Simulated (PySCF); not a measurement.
Geometries of 6 isomers of C4H6O, from PBE0-D3(BJ)/def2-SVP geometry optimisation, gas phase in PySCF. One conformer each, no zero-point energy, no frequencies.

Question: Which isomer lies lowest at this level?
A.
```xyz
11
angstrom
C     -1.787    0.540    0.275
C     -0.551    0.576   -0.221
C      0.375   -0.593   -0.285
C      1.763   -0.315    0.233
O      2.154    0.756    0.608
H     -2.421    1.429    0.292
H     -2.214   -0.381    0.686
H     -0.151    1.519   -0.609
H     -0.027   -1.472    0.249
H      0.514   -0.936   -1.331
H      2.443   -1.208    0.233
```
B.
```xyz
11
angstrom
C      1.280   -0.817    2.157
C      1.277   -0.190    1.120
O      1.297    0.490    0.022
C      0.294    0.157   -0.951
C     -1.091    0.551   -0.499
H      1.297   -1.370    3.075
H      0.357   -0.924   -1.164
H      0.598    0.705   -1.853
H     -1.368    0.018    0.423
H     -1.825    0.295   -1.277
H     -1.148    1.632   -0.308
```
C.
```xyz
11
angstrom
C     -1.475   -0.285    0.425
C     -0.262   -0.590   -0.447
C      0.880    0.374   -0.237
C      2.044    0.036    0.276
O      3.077   -0.268    0.718
H     -1.848    0.735    0.242
H     -1.223   -0.358    1.493
H     -2.298   -0.986    0.217
H     -0.556   -0.566   -1.510
H      0.086   -1.618   -0.258
H      0.762    1.434   -0.482
```
D.
```xyz
11
angstrom
C      1.688    0.059   -0.408
O      0.654   -0.729    0.098
C     -0.605   -0.325   -0.335
C     -1.753   -0.552    0.560
C     -1.379    0.691    0.431
H      1.700    0.071   -1.516
H      1.622    1.109   -0.060
H      2.640   -0.364   -0.056
H     -0.706   -0.402   -1.434
H     -2.409   -1.294    1.012
H     -1.507    1.736    0.702
```
E.
```xyz
11
angstrom
C     -0.743    0.809   -0.194
C      0.555    0.965    0.062
C      1.185   -0.379    0.262
O      0.137   -1.307    0.102
C     -1.077   -0.651   -0.184
H     -1.471    1.599   -0.384
H      1.100    1.909    0.122
H      1.643   -0.480    1.267
H      1.992   -0.574   -0.474
H     -1.841   -0.899    0.581
H     -1.481   -0.992   -1.159
```
F.
```xyz
11
angstrom
C      1.502   -0.733   -0.155
C      1.036    0.515   -0.045
C     -0.395    0.895    0.091
C     -1.444   -0.191    0.102
O     -0.695    2.066    0.176
H      0.835   -1.601   -0.152
H      2.571   -0.936   -0.253
H      1.715    1.374   -0.052
H     -2.419    0.264    0.310
H     -1.224   -0.960    0.857
H     -1.482   -0.693   -0.878
```

Answer: F. That is `C=CC(C)=O`, 2.9 kcal/mol below the next.

```tsv
SMILES	atoms numbered as above	E (Eh)	relative (kcal/mol)	relative (kJ/mol)	dipole (D)
C=CC(C)=O	[CH2:1]=[CH:2][C:3]([CH3:4])=[O:5]	-230.79833	0.0	0.0	3.10
CCC=C=O	[CH3:1][CH2:2][CH:3]=[C:4]=[O:5]	-230.79377	2.9	12.0	1.74
C1=CCOC1	[CH:1]1=[CH:2][CH2:3][O:4][CH2:5]1	-230.78657	7.4	30.9	1.64
C=CCC=O	[CH2:1]=[CH:2][CH2:3][CH:4]=[O:5]	-230.78526	8.2	34.3	2.51
C#COCC	[CH:1]#[C:2][O:3][CH2:4][CH3:5]	-230.72450	46.3	193.9	2.21
COC1C=C1	[CH3:1][O:2][CH:3]1[CH:4]=[CH:5]1	-230.71273	53.7	224.7	1.27
```

As drawn, the lowest has a C=O bond, which the highest lacks; the highest has a three-membered ring, which the lowest lacks.

Run times: 6 timed runs behind this (PBE0-D3(BJ)/def2-SVP geometry optimisation; inputs of 11 atoms) took 12 to 56 s of wall time each (median 23 s), on one thread of Intel Xeon Platinum 8375C (where recorded). Some hosts were shared with other jobs, which can slow a run.
